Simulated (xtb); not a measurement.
xtb input:

```bash
xtb mol.xyz --gfn 1 --opt tight --chrg 0 --uhf 0
```
mol.xyz:
```
5

C      0.00000000     0.00000000     0.00000000
F      0.76292155     0.76566412     0.76815773
F     -0.78426309    -0.74930884     0.76277441
F     -0.74667016     0.76533291    -0.78428715
F      0.76801170    -0.78168819    -0.74664498
```

Q: What final total energy does it print?

A: -22.69411 Eh (GFN1-xTB).
